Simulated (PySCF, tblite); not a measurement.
# C2H4O, a complex of two parts: NMR shifts, interaction energy, infrared bands, spin-spin couplings and core binding energies, part 2 of 4

tblite 0.8.0 and PySCF 2.14.0. Atoms count from 0, parts from 1. The steps go on from the part before.

## Step 5: Coupled-cluster interaction energy: CCSD(T) and MP2

What the job is given:

```
{"job": {"kind": "intercc", "basis": "aug-cc-pVDZ", "basis_mid": "aug-cc-pVTZ", "basis_large": "aug-cc-pVQZ"}, "charge": 0, "multiplicity": 1, "parts": [{"atoms": "0-4", "charge": 0, "multiplicity": 1}, {"atoms": "5-6", "charge": 0, "multiplicity": 1}]}
C     -0.106236    -0.075705     0.016888
H     -0.889745    -0.832393     0.044632
H     -0.490577     0.827552    -0.457078
H      0.212582     0.154933     1.033020
H      0.741034    -0.453682    -0.554526
C      3.180233     1.701266    -0.077809
O      3.352104     1.285926    -1.107507
```

Method: CCSD(T)/aug-cc-pVDZ and MP2/aug-cc-pVTZ, aug-cc-pVQZ counterpoise interaction energy, frozen core, gas phase.

The log of the run:

```text
part 1, own basis, geometry of the cluster
final grid: 32696 points
cycle   1  E = -40.2056325580  dE = -1.772e-01  |g| = 1.540e-01  |ddm| = 3.623e+00
cycle   2  E = -40.2129862467  dE = -7.354e-03  |g| = 3.648e-02  |ddm| = 3.448e-01
cycle   3  E = -40.2135429378  dE = -5.567e-04  |g| = 4.986e-03  |ddm| = 8.409e-02
cycle   4  E = -40.2135529950  dE = -1.006e-05  |g| = 1.594e-03  |ddm| = 1.111e-02
cycle   5  E = -40.2135540906  dE = -1.096e-06  |g| = 2.314e-04  |ddm| = 4.251e-03
cycle   6  E = -40.2135541265  dE = -3.592e-08  |g| = 2.826e-05  |ddm| = 1.170e-03
cycle   7  E = -40.2135541269  dE = -4.183e-10  |g| = 1.280e-06  |ddm| = 9.969e-05
converged SCF energy = -40.2135541269

part 2, own basis, geometry of the cluster
final grid: 22416 points
cycle   1  E = -112.7262054362  dE =  1.374e-01  |g| = 5.065e-01  |ddm| = 2.517e+00
cycle   2  E = -112.7500465984  dE = -2.384e-02  |g| = 4.324e-01  |ddm| = 9.627e-01
cycle   3  E = -112.7815013820  dE = -3.145e-02  |g| = 3.741e-02  |ddm| = 4.264e-01
cycle   4  E = -112.7818393066  dE = -3.379e-04  |g| = 8.795e-03  |ddm| = 5.986e-02
cycle   5  E = -112.7818644992  dE = -2.519e-05  |g| = 1.055e-03  |ddm| = 2.001e-02
cycle   6  E = -112.7818649158  dE = -4.166e-07  |g| = 1.797e-04  |ddm| = 2.605e-03
cycle   7  E = -112.7818649300  dE = -1.419e-08  |g| = 5.084e-05  |ddm| = 4.299e-04
cycle   8  E = -112.7818649309  dE = -9.071e-10  |g| = 9.452e-06  |ddm| = 1.134e-04
converged SCF energy = -112.7818649309

part 1, own basis, relaxed alone
final grid: 32696 points
cycle   1  E = -40.2056378194  dE = -1.768e-01  |g| = 1.540e-01  |ddm| = 3.624e+00
cycle   2  E = -40.2129910659  dE = -7.353e-03  |g| = 3.648e-02  |ddm| = 3.449e-01
cycle   3  E = -40.2135477080  dE = -5.566e-04  |g| = 4.971e-03  |ddm| = 8.411e-02
cycle   4  E = -40.2135577425  dE = -1.003e-05  |g| = 1.591e-03  |ddm| = 1.110e-02
cycle   5  E = -40.2135588303  dE = -1.088e-06  |g| = 2.316e-04  |ddm| = 4.238e-03
cycle   6  E = -40.2135588663  dE = -3.591e-08  |g| = 2.824e-05  |ddm| = 1.170e-03
cycle   7  E = -40.2135588667  dE = -4.173e-10  |g| = 1.279e-06  |ddm| = 9.967e-05
converged SCF energy = -40.2135588667

part 2, own basis, relaxed alone
final grid: 22416 points
cycle   1  E = -112.7262249806  dE =  1.376e-01  |g| = 5.065e-01  |ddm| = 2.518e+00
cycle   2  E = -112.7500670250  dE = -2.384e-02  |g| = 4.323e-01  |ddm| = 9.625e-01
cycle   3  E = -112.7815070808  dE = -3.144e-02  |g| = 3.741e-02  |ddm| = 4.264e-01
cycle   4  E = -112.7818449289  dE = -3.378e-04  |g| = 8.794e-03  |ddm| = 5.985e-02
cycle   5  E = -112.7818701105  dE = -2.518e-05  |g| = 1.055e-03  |ddm| = 2.000e-02
cycle   6  E = -112.7818705271  dE = -4.166e-07  |g| = 1.797e-04  |ddm| = 2.605e-03
cycle   7  E = -112.7818705413  dE = -1.419e-08  |g| = 5.084e-05  |ddm| = 4.301e-04
cycle   8  E = -112.7818705422  dE = -9.078e-10  |g| = 9.448e-06  |ddm| = 1.134e-04
converged SCF energy = -112.7818705422

cluster
final grid: 5744 points
cycle   1  E = -152.9951021764  dE = -9.875e-05  |g| = 2.199e-03  |ddm| = 3.158e-01
cycle   2  E = -152.9951046254  dE = -2.449e-06  |g| = 4.967e-04  |ddm| = 3.672e-02
cycle   3  E = -152.9951047790  dE = -1.536e-07  |g| = 2.820e-04  |ddm| = 5.775e-03
cycle   4  E = -152.9951047990  dE = -1.997e-08  |g| = 9.386e-05  |ddm| = 4.896e-04
cycle   5  E = -152.9951048059  dE = -6.898e-09  |g| = 3.691e-05  |ddm| = 2.801e-04
cycle   6  E = -152.9951048073  dE = -1.365e-09  |g| = 1.245e-05  |ddm| = 1.353e-04
cycle   7  E = -152.9951048074  dE = -1.650e-10  |g| = 4.099e-06  |ddm| = 5.024e-05
converged SCF energy = -152.9951048074

part 1 in the basis of the cluster
final grid: 5744 points
cycle   1  E = -40.2135628801  dE = -8.755e-06  |g| = 5.311e-04  |ddm| = 2.153e-01
cycle   2  E = -40.2135630156  dE = -1.355e-07  |g| = 7.427e-05  |ddm| = 2.632e-02
cycle   3  E = -40.2135630188  dE = -3.203e-09  |g| = 5.080e-06  |ddm| = 4.050e-03
cycle   4  E = -40.2135630188  dE = -1.577e-11  |g| = 1.009e-06  |ddm| = 1.053e-04
converged SCF energy = -40.2135630188

part 2 in the basis of the cluster
final grid: 5744 points
cycle   1  E = -112.7819065999  dE = -4.128e-05  |g| = 1.197e-03  |ddm| = 2.101e-01
cycle   2  E = -112.7819071614  dE = -5.616e-07  |g| = 1.604e-04  |ddm| = 2.062e-02
cycle   3  E = -112.7819071746  dE = -1.316e-08  |g| = 2.209e-05  |ddm| = 2.801e-03
cycle   4  E = -112.7819071747  dE = -1.106e-10  |g| = 1.515e-05  |ddm| = 1.205e-04
converged SCF energy = -112.7819071747

Interaction energy (kcal/mol)
  counterpoise       -0.385
  uncorrected        -0.528
  dispersion part     0.000
  deformation        -0.001
  binding            -0.386

Decomposition of the uncorrected value (kcal/mol)
  electrostatic      -0.197
  Pauli               0.458
  orbital            -0.064
  dispersion          0.000
  correlation        -0.725

Charge of each part in the cluster: 0.000 -0.000
part 1, own basis, geometry of the cluster
final grid: 32696 points
cycle   1  E = -40.2081870001  dE = -1.784e-01  |g| = 1.555e-01  |ddm| = 3.680e+00
cycle   2  E = -40.2155990265  dE = -7.412e-03  |g| = 3.687e-02  |ddm| = 2.923e-01
cycle   3  E = -40.2161631525  dE = -5.641e-04  |g| = 4.846e-03  |ddm| = 7.999e-02
cycle   4  E = -40.2161730832  dE = -9.931e-06  |g| = 1.558e-03  |ddm| = 1.261e-02
cycle   5  E = -40.2161741058  dE = -1.023e-06  |g| = 2.371e-04  |ddm| = 4.918e-03
cycle   6  E = -40.2161741426  dE = -3.682e-08  |g| = 2.865e-05  |ddm| = 1.528e-03
cycle   7  E = -40.2161741431  dE = -4.389e-10  |g| = 1.324e-06  |ddm| = 1.072e-04
converged SCF energy = -40.2161741431

part 2, own basis, geometry of the cluster
final grid: 22416 points
cycle   1  E = -112.7335460387  dE =  1.362e-01  |g| = 5.086e-01  |ddm| = 2.565e+00
cycle   2  E = -112.7572731617  dE = -2.373e-02  |g| = 4.359e-01  |ddm| = 9.412e-01
cycle   3  E = -112.7891256606  dE = -3.185e-02  |g| = 3.748e-02  |ddm| = 4.206e-01
cycle   4  E = -112.7894636382  dE = -3.380e-04  |g| = 9.040e-03  |ddm| = 5.672e-02
cycle   5  E = -112.7894889396  dE = -2.530e-05  |g| = 1.129e-03  |ddm| = 1.928e-02
cycle   6  E = -112.7894894039  dE = -4.643e-07  |g| = 1.939e-04  |ddm| = 2.667e-03
cycle   7  E = -112.7894894199  dE = -1.597e-08  |g| = 5.112e-05  |ddm| = 4.367e-04
cycle   8  E = -112.7894894208  dE = -9.354e-10  |g| = 9.331e-06  |ddm| = 1.125e-04
converged SCF energy = -112.7894894208

part 1, own basis, relaxed alone
final grid: 32696 points
cycle   1  E = -40.2081925260  dE = -1.780e-01  |g| = 1.555e-01  |ddm| = 3.681e+00
cycle   2  E = -40.2156041351  dE = -7.412e-03  |g| = 3.686e-02  |ddm| = 2.923e-01
cycle   3  E = -40.2161682140  dE = -5.641e-04  |g| = 4.832e-03  |ddm| = 8.000e-02
cycle   4  E = -40.2161781257  dE = -9.912e-06  |g| = 1.553e-03  |ddm| = 1.261e-02
cycle   5  E = -40.2161791398  dE = -1.014e-06  |g| = 2.372e-04  |ddm| = 4.898e-03
cycle   6  E = -40.2161791766  dE = -3.681e-08  |g| = 2.864e-05  |ddm| = 1.527e-03
cycle   7  E = -40.2161791770  dE = -4.383e-10  |g| = 1.323e-06  |ddm| = 1.072e-04
converged SCF energy = -40.2161791770

part 2, own basis, relaxed alone
final grid: 22416 points
cycle   1  E = -112.7335662257  dE =  1.363e-01  |g| = 5.086e-01  |ddm| = 2.565e+00
cycle   2  E = -112.7572942961  dE = -2.373e-02  |g| = 4.358e-01  |ddm| = 9.411e-01
cycle   3  E = -112.7891319311  dE = -3.184e-02  |g| = 3.748e-02  |ddm| = 4.206e-01
cycle   4  E = -112.7894698309  dE = -3.379e-04  |g| = 9.039e-03  |ddm| = 5.672e-02
cycle   5  E = -112.7894951210  dE = -2.529e-05  |g| = 1.129e-03  |ddm| = 1.927e-02
cycle   6  E = -112.7894955853  dE = -4.643e-07  |g| = 1.940e-04  |ddm| = 2.667e-03
cycle   7  E = -112.7894956013  dE = -1.597e-08  |g| = 5.112e-05  |ddm| = 4.369e-04
cycle   8  E = -112.7894956022  dE = -9.358e-10  |g| = 9.327e-06  |ddm| = 1.125e-04
converged SCF energy = -112.7894956022

cluster
final grid: 5744 points
cycle   1  E = -153.0053189476  dE = -7.056e-05  |g| = 1.979e-03  |ddm| = 3.830e-01
cycle   2  E = -153.0053209475  dE = -2.000e-06  |g| = 4.782e-04  |ddm| = 4.040e-02
cycle   3  E = -153.0053210912  dE = -1.436e-07  |g| = 2.678e-04  |ddm| = 6.015e-03
cycle   4  E = -153.0053211102  dE = -1.907e-08  |g| = 9.467e-05  |ddm| = 5.496e-04
cycle   5  E = -153.0053211167  dE = -6.461e-09  |g| = 3.756e-05  |ddm| = 2.946e-04
cycle   6  E = -153.0053211181  dE = -1.424e-09  |g| = 1.175e-05  |ddm| = 1.491e-04
cycle   7  E = -153.0053211183  dE = -1.493e-10  |g| = 3.767e-06  |ddm| = 5.395e-05
converged SCF energy = -153.0053211183

part 1 in the basis of the cluster
final grid: 5744 points
cycle   1  E = -40.2161786762  dE = -4.505e-06  |g| = 3.545e-04  |ddm| = 3.084e-01
cycle   2  E = -40.2161787322  dE = -5.601e-08  |g| = 4.420e-05  |ddm| = 2.966e-02
cycle   3  E = -40.2161787333  dE = -1.112e-09  |g| = 2.775e-06  |ddm| = 3.600e-03
cycle   4  E = -40.2161787333  dE = -4.732e-12  |g| = 3.857e-07  |ddm| = 8.782e-05
converged SCF energy = -40.2161787333

part 2 in the basis of the cluster
final grid: 5744 points
cycle   1  E = -112.7895081792  dE = -1.840e-05  |g| = 8.153e-04  |ddm| = 2.101e-01
cycle   2  E = -112.7895084120  dE = -2.328e-07  |g| = 1.027e-04  |ddm| = 2.237e-02
cycle   3  E = -112.7895084166  dE = -4.610e-09  |g| = 1.149e-05  |ddm| = 3.081e-03
cycle   4  E = -112.7895084167  dE = -2.859e-11  |g| = 8.290e-06  |ddm| = 9.075e-05
converged SCF energy = -112.7895084167

Interaction energy (kcal/mol)
  counterpoise       -0.407
  uncorrected        -0.483
  dispersion part     0.000
  deformation         0.000
  binding            -0.407

Decomposition of the uncorrected value (kcal/mol)
  electrostatic      -0.203
  Pauli               0.463
  orbital            -0.046
  dispersion          0.000
  correlation        -0.698

Charge of each part in the cluster: 0.000 -0.000
part 1 in the basis of the cluster: E(HF) = -40.199720747  E2 = -0.168080223  E(CCSD corr) = -0.191422769  (T) = -0.004509680
part 2 in the basis of the cluster: E(HF) = -112.755168573  E2 = -0.298627418  E(CCSD corr) = -0.305813420  (T) = -0.012209165
cluster: E(HF) = -152.954522960  E2 = -0.467571838  E(CCSD corr) = -0.497989135  (T) = -0.016852842

Counterpoise interaction energy (kcal/mol)
  hf_small                   0.230
  mp2_small                 -0.312
  ccsd_small                -0.243
  ccsdt_small               -0.327
  hf_large                   0.230
  mp2_large                 -0.407
  hf_middle                  0.229
  mp2_middle                -0.385
  scs_mp2_large             -0.257
  mp2_limit                 -0.423
  ccsdt_less_mp2            -0.014
  ccsdt_limit_estimate      -0.438
  bsse_mp2_large             0.076
```

Run time: 2.8 min. Hardware: 1 thread of Arm Neoverse N1, shared host; peak memory 1.4 GiB.

Contacts at this geometry (a selection, picked against the atoms' radii; other short pairs can be missing):

```
  atoms  distance (Å)  kind (by distance and angle)  angle (°)
C0···C5          3.74     at van der Waals distance          –
```

Differences are taken before rounding.

```
                 method  interaction energy (kcal/mol)  from CCSD(T), limit estimate (kcal/mol)
         HF/aug-cc-pVDZ                           0.23                                    +0.67
        MP2/aug-cc-pVDZ                          -0.31                                    +0.13
       CCSD/aug-cc-pVDZ                          -0.24                                    +0.19
    CCSD(T)/aug-cc-pVDZ                          -0.33                                    +0.11
         HF/aug-cc-pVQZ                           0.23                                    +0.67
        MP2/aug-cc-pVQZ                          -0.41                                    +0.03
    SCS-MP2/aug-cc-pVQZ                          -0.26                                    +0.18
      MP2, extrapolated                          -0.42                                    +0.01
CCSD(T), limit estimate                          -0.44                                        0
```

## Step 6: Interaction energy: wB97M-D3(BJ)/def2-TZVPD

What the job is given:

```
{"job": {"kind": "inter", "xc": "wB97M-D3(BJ)", "basis": "def2-TZVPD", "pairs": false}, "charge": 0, "multiplicity": 1, "parts": [{"atoms": "0-4", "charge": 0, "multiplicity": 1}, {"atoms": "5-6", "charge": 0, "multiplicity": 1}]}
C     -0.106236    -0.075705     0.016888
H     -0.889745    -0.832393     0.044632
H     -0.490577     0.827552    -0.457078
H      0.212582     0.154933     1.033020
H      0.741034    -0.453682    -0.554526
C      3.180233     1.701266    -0.077809
O      3.352104     1.285926    -1.107507
```

With the program's defaults for keys left out, this is: wB97M-D3(BJ)/def2-TZVPD interaction energy, counterpoise and uncorrected, gas phase.

The log of the run:

```text
part 1, own basis, geometry of the cluster
coarse grid: 15072 points
cycle   1  E = -40.5277149822  dE = -1.760e-01  |g| = 1.398e-01  |ddm| = 1.257e+00
cycle   2  E = -40.5303353881  dE = -2.620e-03  |g| = 9.389e-02  |ddm| = 2.055e-01
cycle   3  E = -40.5323785047  dE = -2.043e-03  |g| = 5.487e-03  |ddm| = 5.191e-02
cycle   4  E = -40.5323877744  dE = -9.270e-06  |g| = 4.003e-04  |ddm| = 1.328e-02
final grid: 32696 points
cycle   5  E = -40.5323752779  dE = -1.090e-07  |g| = 1.048e-04  |ddm| = 3.051e-03
cycle   6  E = -40.5323752855  dE = -7.561e-09  |g| = 3.794e-05  |ddm| = 8.125e-04
cycle   7  E = -40.5323752862  dE = -6.721e-10  |g| = 2.040e-05  |ddm| = 2.232e-04
converged SCF energy = -40.5323752862

part 2, own basis, geometry of the cluster
coarse grid: 10360 points
cycle   1  E = -113.3337170176  dE =  1.453e-01  |g| = 5.762e-01  |ddm| = 1.140e+00
cycle   2  E = -113.2555072948  dE =  7.821e-02  |g| = 9.219e-01  |ddm| = 6.502e-01
cycle   3  E = -113.3980460832  dE = -1.425e-01  |g| = 2.415e-02  |ddm| = 3.575e-01
cycle   4  E = -113.3981591753  dE = -1.131e-04  |g| = 6.874e-03  |ddm| = 2.326e-02
cycle   5  E = -113.3981711531  dE = -1.198e-05  |g| = 1.399e-03  |ddm| = 6.909e-03
cycle   6  E = -113.3981718836  dE = -7.304e-07  |g| = 2.650e-04  |ddm| = 2.454e-03
final grid: 22416 points
cycle   7  E = -113.3981646174  dE = -3.609e-08  |g| = 1.073e-04  |ddm| = 5.744e-04
cycle   8  E = -113.3981646201  dE = -2.676e-09  |g| = 7.627e-05  |ddm| = 1.817e-04
cycle   9  E = -113.3981646211  dE = -1.016e-09  |g| = 4.299e-05  |ddm| = 4.943e-05
cycle  10  E = -113.3981646215  dE = -3.178e-10  |g| = 6.625e-06  |ddm| = 2.723e-05
converged SCF energy = -113.3981646215

part 1, own basis, relaxed alone
coarse grid: 15072 points
cycle   1  E = -40.5277072187  dE = -1.757e-01  |g| = 1.399e-01  |ddm| = 1.257e+00
cycle   2  E = -40.5303307361  dE = -2.624e-03  |g| = 9.395e-02  |ddm| = 2.057e-01
cycle   3  E = -40.5323763804  dE = -2.046e-03  |g| = 5.484e-03  |ddm| = 5.196e-02
cycle   4  E = -40.5323856452  dE = -9.265e-06  |g| = 4.005e-04  |ddm| = 1.325e-02
final grid: 32696 points
cycle   5  E = -40.5323761260  dE = -1.038e-07  |g| = 1.014e-04  |ddm| = 2.826e-03
cycle   6  E = -40.5323761331  dE = -7.091e-09  |g| = 3.584e-05  |ddm| = 7.558e-04
cycle   7  E = -40.5323761337  dE = -6.240e-10  |g| = 1.925e-05  |ddm| = 2.175e-04
converged SCF energy = -40.5323761337

part 2, own basis, relaxed alone
coarse grid: 10360 points
cycle   1  E = -113.3337404267  dE =  1.454e-01  |g| = 5.762e-01  |ddm| = 1.140e+00
cycle   2  E = -113.2555796201  dE =  7.816e-02  |g| = 9.217e-01  |ddm| = 6.501e-01
cycle   3  E = -113.3980520984  dE = -1.425e-01  |g| = 2.414e-02  |ddm| = 3.575e-01
cycle   4  E = -113.3981651393  dE = -1.130e-04  |g| = 6.871e-03  |ddm| = 2.326e-02
cycle   5  E = -113.3981771086  dE = -1.197e-05  |g| = 1.399e-03  |ddm| = 6.908e-03
cycle   6  E = -113.3981778386  dE = -7.300e-07  |g| = 2.650e-04  |ddm| = 2.453e-03
final grid: 22416 points
cycle   7  E = -113.3981641702  dE = -3.603e-08  |g| = 1.060e-04  |ddm| = 5.719e-04
cycle   8  E = -113.3981641730  dE = -2.734e-09  |g| = 7.243e-05  |ddm| = 1.809e-04
cycle   9  E = -113.3981641739  dE = -9.148e-10  |g| = 4.303e-05  |ddm| = 4.849e-05
cycle  10  E = -113.3981641742  dE = -3.160e-10  |g| = 6.556e-06  |ddm| = 2.698e-05
converged SCF energy = -113.3981641742

cluster
final grid: 55112 points
cycle   1  E = -153.9304888164  dE = -9.611e-05  |g| = 2.554e-03  |ddm| = 2.232e-01
cycle   2  E = -153.9304924071  dE = -3.591e-06  |g| = 8.267e-04  |ddm| = 3.300e-02
cycle   3  E = -153.9304926082  dE = -2.011e-07  |g| = 6.815e-04  |ddm| = 5.109e-03
cycle   4  E = -153.9304926942  dE = -8.601e-08  |g| = 2.405e-04  |ddm| = 1.247e-03
cycle   5  E = -153.9304927047  dE = -1.051e-08  |g| = 3.968e-05  |ddm| = 3.149e-04
cycle   6  E = -153.9304927052  dE = -4.470e-10  |g| = 8.706e-06  |ddm| = 6.408e-05
converged SCF energy = -153.9304927052

part 1 in the basis of the cluster
final grid: 55112 points
cycle   1  E = -40.5323981030  dE = -2.318e-05  |g| = 9.190e-04  |ddm| = 1.796e-01
cycle   2  E = -40.5323987459  dE = -6.428e-07  |g| = 1.738e-04  |ddm| = 2.728e-02
cycle   3  E = -40.5323987724  dE = -2.657e-08  |g| = 3.627e-05  |ddm| = 5.359e-03
cycle   4  E = -40.5323987728  dE = -3.629e-10  |g| = 1.055e-05  |ddm| = 9.753e-05
converged SCF energy = -40.5323987728

part 2 in the basis of the cluster
final grid: 55112 points
cycle   1  E = -113.3981738140  dE = -9.143e-06  |g| = 4.162e-04  |ddm| = 8.522e-02
cycle   2  E = -113.3981739026  dE = -8.855e-08  |g| = 5.887e-05  |ddm| = 9.856e-03
cycle   3  E = -113.3981739049  dE = -2.349e-09  |g| = 1.426e-05  |ddm| = 1.541e-03
cycle   4  E = -113.3981739050  dE = -1.890e-11  |g| = 1.265e-05  |ddm| = 4.782e-05
converged SCF energy = -113.3981739050

Interaction energy (kcal/mol)
  counterpoise       -0.476
  uncorrected        -0.497
  dispersion part    -0.526
  deformation         0.000
  binding            -0.476

Decomposition of the uncorrected value (kcal/mol)
  electrostatic      -0.228
  Pauli               0.320
  orbital            -0.063
  dispersion         -0.526

Charge of each part in the cluster: 0.000 -0.000
```

Run time: 24 s. Hardware: 1 thread of Arm Neoverse N1, shared host; peak memory 0.6 GiB.

Contacts at this geometry (a selection, picked against the atoms' radii; other short pairs can be missing):

```
  atoms  distance (Å)  kind (by distance and angle)  angle (°)
C0···C5          3.74     at van der Waals distance          –
```

The decomposition goes in steps from the parts' own densities: electrostatics between them unchanged, then the rise on making their orbitals orthogonal (called Pauli here; it holds the exchange-correlation between the parts too, so it can be small or negative at long range), then orbital relaxation, then the dispersion term. Charges of the parts share the cluster's density out in proportion to the parts' own densities.

The SCF energies in the log hold no dispersion term; the tabulated energies do.

The parts:

```
part     SMILES  deformation (kcal/mol)  HOMO alone (eV)  charge in the cluster (e)
   1          C                    0.00           -13.50                      0.000
   2  [C-]#[O+]                    0.00           -13.35                      0.000
```

(Part 2 of 4 ends here.)
